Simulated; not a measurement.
Program: an electronic-structure code. Geometries: PBE0-D4/def2-TZVP. ΔE: electronic, gas phase. CCSD(T)/CBS is the MP2 limit (def2-TZVPP, def2-QZVPP) plus CCSD(T) − MP2 in def2-TZVPP, frozen cores. This one scheme is used for every species. DFT in def2-TZVPP. B3LYP here is the variant with VWN-RPA as its local correlation; programs differ in this. Each species was taken in one conformer, which may not be the lowest.

`COC(N)(O)F` + H–F → `COC(N)(F)F` + H₂O  (substitution at a C–O bond)

`COC(N)(O)F`:

```xyz
12

C    -1.352    0.987   -0.015
O    -0.869   -0.340   -0.156
C     0.440   -0.538    0.205
N     1.351    0.235   -0.556
O     0.689   -1.881    0.113
F     0.607   -0.141    1.522
H    -2.333    1.002   -0.487
H    -0.687    1.694   -0.514
H    -1.448    1.256    1.039
H     2.264    0.216   -0.123
H     1.419   -0.147   -1.491
H    -0.081   -2.345    0.462
```

H–F:

```xyz
2

F    -0.003    0.179    0.424
H     0.003   -0.179   -0.424
```

`COC(N)(F)F`:

```xyz
11

C    -1.179   -0.594   -0.987
O    -0.434   -0.484    0.220
C     0.584    0.420    0.214
N     1.277    0.478    1.434
F     1.463    0.118   -0.776
F     0.099    1.655   -0.075
H    -1.938   -1.351   -0.802
H    -0.539   -0.912   -1.813
H    -1.660    0.354   -1.236
H     0.643    0.740    2.178
H     1.683   -0.425    1.643
```

H₂O:

Cartesian coordinates in Å:
```
O 0.262 -0.210 0.196
H -0.092 0.650 0.432
H -0.171 -0.440 -0.629
```

(1) Is it downhill or uphill in electronic energy at CCSD(T)/CBS, and by how much? (An estimate is asked.)

(2) What do these levels give: r2SCAN-D4, B3LYP, HF/def2-TZVPP, CCSD/def2-TZVPP, HF/def2-QZVPP, SCS-MP2/def2-QZVPP? (Best estimate.)

Largest T1 diagnostic among the species: 0.011.

Results:

(1) The program gave: Uphill: ΔE = +5.5 kJ/mol.

(2) Computed: r2SCAN-D4 -1.5, B3LYP -2.9, HF/def2-TZVPP -6.6, CCSD/def2-TZVPP 3.6, HF/def2-QZVPP -7.4, SCS-MP2/def2-QZVPP 5.2 kJ/mol.

The D4 term adds +3.9 kJ/mol with B3LYP and +2.1 kJ/mol with PBE0; it sums over pairs of atoms, weighted by their polarisabilities, and B3LYP, whose exchange is more repulsive, gets the larger term. In def2-TZVPP, CCSD(T) changes the Hartree–Fock value by +11.6 kJ/mol (the triples alone add +1.4 kJ/mol) and MP2 changes it by +15.2 kJ/mol.

Wall times of runs on species here (2 to 12 atoms): PBE0-D4/def2-TZVP vibrational analysis (2 runs), 0.8 to 1.2 s each on 2 threads; CCSD(T)/def2-QZVPP single point (2 runs), 0.75 to 1.4 s each on 2 threads; PBE0-D4/def2-TZVPP single point (4 runs), 0.15 to 2.9 s each on 2 to 4 threads; PBE0-D4/def2-TZVP relaxation (4 runs), 0.76 to 26 s each on 2 to 4 threads; MP2/def2-QZVPP single point (2 runs), 25 to 28 s each on 4 threads; CCSD(T)/def2-TZVPP single point (4 runs), 0.25 s to 5.4 min each on 2 to 4 threads. They ran on Arm Neoverse V2 or Intel Xeon Platinum 8259CL (where recorded). Some hosts were shared, and the program was a development build.
